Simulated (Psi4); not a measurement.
# UB3LYP/def2-SVPD (sweep point 2) run of C2HClF (SMILES [H]/[C]=C(\F)Cl)

What is the vertical ionisation energy of C2HClF at UB3LYP/def2-SVPD (sweep point 2)? 

Program for the calculation: Psi4 1.11.

## (1) The molecule

C2HClF: 5 atoms, total charge 0, spin state doublet. SMILES: `[H]/[C]=C(\F)Cl`. The coordinates come from a GFN2-xTB relaxation.

Bond lengths: C1–C2 1.280 Å, C2–F3 1.352 Å, C2–Cl4 1.746 Å, C1–H5 1.055 Å. Angles: C1–C2–F3 127.0°, C1–C2–Cl4 123.0°, F3–C2–Cl4 110.1°, C2–C1–H5 156.5°.

## (2) A single-point energy at UB3LYP/def2-SVPD (sweep point 2)

calc.in

```
memory 1600 mb

molecule m {
  0 2
  C      1.42022367     0.40158570     0.94533549
  C     -0.53496257    -0.17134147    -0.35959598
  F     -2.39908290     1.40743022    -1.10881570
  Cl    -1.14095994    -3.22982541    -1.43681546
  H      2.65478175     1.59215095     1.95991055
  units au
  symmetry c1
}

set reference uks
set puream true
set scf_type pk
set dft_radial_points 99
set dft_spherical_points 590
set maxiter 150

e, wfn = energy("b3lyp/def2-SVPD", return_wfn=True)
```

The run is started by

```bash
$ psi4 -i calc.in -o calc.out -n 1
```

calc.out:

```text
[...]
  Running in c1 symmetry.
[...]
  Nuclear repulsion =  139.407243791438844
[...]
  Multiplicity = 2
[...]
  Nalpha       = 20
  Nbeta        = 19
[...]
    Number of basis functions: 98
[...]
   @UKS iter   1:  -636.28990869841914   -6.24847e-02   5.86692e-03 DIIS/ADIIS
[...]
   @UKS iter  11:  -636.48276757351073   -2.13703e-07   6.48801e-07 DIIS
[...]
   @S^2 Observed:                7.586134380E-01
[...]
    Orbital Energies [Eh]
    ---------------------
    Alpha Occupied:
       1A   -101.549081     2A    -24.742691     3A    -10.347452
       4A    -10.244744     5A     -9.499267     6A     -7.269009
       7A     -7.258646     8A     -7.258246     9A     -1.244814
      10A     -0.897686    11A     -0.785406    12A     -0.622811
      13A     -0.561807    14A     -0.531208    15A     -0.504121
      16A     -0.429484    17A     -0.376597    18A     -0.355386
      19A     -0.296123    20A     -0.284444
    Alpha Virtual:
      21A     -0.019307    22A      0.000289    23A      0.026150
      24A      0.045151    25A      0.071495    26A      0.078353
[...]
  @UKS Final Energy:  -636.48276757351073
   => Energetics <=
    Nuclear Repulsion Energy =            139.4072437914388445
    One-Electron Energy =               -1153.3696288345149696
    Two-Electron Energy =                 417.6633911362482081
    DFT Exchange-Correlation Energy =     -40.1837736666827681
    Empirical Dispersion Energy =           0.0000000000000000
    VV10 Nonlocal Energy =                  0.0000000000000000
    Total Energy =                       -636.4827675735107277
[...]
 Multipole Moments:
 ------------------------------------------------------------------------------------
     Multipole            Electronic (a.u.)      Nuclear  (a.u.)        Total (a.u.)
 ------------------------------------------------------------------------------------
 L = 1.  Multiply by 2.5417464519 to convert [e a0] to [Debye]
 Dipole X            :         -2.1150619            2.6217606            0.5066987
 Dipole Y            :         -0.9529255            1.1466603            0.1937348
 Dipole Z            :         -1.4890258            1.8372082            0.3481824
 Magnitude           :                                                    0.6445989
[...]
```

Run time: 18 s. Hardware: 1 thread of Intel Xeon Platinum 8488C (Sapphire Rapids), shared host; peak memory 0.74 GiB.

## (3) The singlet cation, same level

c2hclf.in

```
memory 1.6 GB

molecule geom {
  1 1
  C      1.42022367     0.40158570     0.94533549
  C     -0.53496257    -0.17134147    -0.35959598
  F     -2.39908290     1.40743022    -1.10881570
  Cl    -1.14095994    -3.22982541    -1.43681546
  H      2.65478175     1.59215095     1.95991055
  units au
  symmetry c1
}

set globals {
  basis                def2-SVPD
  puream               true
  scf_type             pk
  dft_radial_points    99
  dft_spherical_points 590
}

energy('b3lyp')
```

The run is started by

```bash
$ psi4 c2hclf.in c2hclf.out -n 1
```

c2hclf.out:

```text
[...]
  Running in c1 symmetry.
[...]
  Nuclear repulsion =  139.407243791438844
[...]
  Multiplicity = 1
[...]
  Nalpha       = 19
  Nbeta        = 19
[...]
    Number of basis functions: 98
[...]
   @RKS iter   1:  -636.01349572822608    2.13928e-01   3.94777e-03 DIIS/ADIIS
[...]
   @RKS iter   9:  -636.09806261922085   -4.33907e-07   8.19169e-07 DIIS
[...]
    Orbital Energies [Eh]
    ---------------------
    Doubly Occupied:
       1A   -101.821311     2A    -25.003594     3A    -10.636693
       4A    -10.604568     5A     -9.768298     6A     -7.538860
       7A     -7.528118     8A     -7.526003     9A     -1.495935
      10A     -1.164226    11A     -1.069667    12A     -0.882453
      13A     -0.840926    14A     -0.783330    15A     -0.756313
      16A     -0.679587    17A     -0.631733    18A     -0.598599
      19A     -0.566384
[...]
  @RKS Final Energy:  -636.09806261922085
   => Energetics <=
    Nuclear Repulsion Energy =            139.4072437914388445
    One-Electron Energy =               -1142.7467162671780443
    Two-Electron Energy =                 407.1174229375878895
    DFT Exchange-Correlation Energy =     -39.8760130810695586
    Empirical Dispersion Energy =           0.0000000000000000
    VV10 Nonlocal Energy =                  0.0000000000000000
    Total Energy =                       -636.0980626192208547
[...]
 Multipole Moments:
 ------------------------------------------------------------------------------------
     Multipole            Electronic (a.u.)      Nuclear  (a.u.)        Total (a.u.)
 ------------------------------------------------------------------------------------
 L = 1.  Multiply by 2.5417464519 to convert [e a0] to [Debye]
 Dipole X            :         -1.0815842            2.6217606            1.5401764
 Dipole Y            :         -0.6343806            1.1466603            0.5122797
 Dipole Z            :         -0.7956144            1.8372082            1.0415938
 Magnitude           :                                                    1.9285983
[...]
```

Run time: 11 s. Hardware: 1 thread of Intel Xeon Platinum 8488C (Sapphire Rapids), shared host; peak memory 0.74 GiB.

## (4) Results

At UB3LYP/def2-SVPD (sweep point 2):

| quantity | value |
| --- | --- |
| doublet C2HClF: total energy | -636.48277 Eh |
| doublet C2HClF: dipole moment | 1.64 D |
| doublet C2HClF: HOMO energy (highest over α and β) | -7.74 eV |
| doublet C2HClF: LUMO energy (lowest over α and β) | -3.63 eV |
| doublet C2HClF: ⟨S²⟩ | 0.759 |
| singlet cation: total energy | -636.09806 Eh |
| singlet cation: HOMO energy | -15.41 eV |
| singlet cation: LUMO energy | -13.02 eV |
| singlet cation: HOMO–LUMO gap | 2.40 eV |
| vertical ionisation energy (to the singlet cation) | 10.468 eV |

What this shows: The vertical ionisation energy comes to 10.47 eV (241 kcal/mol). Only the singlet of the ionised species was computed; a triplet could lie lower.
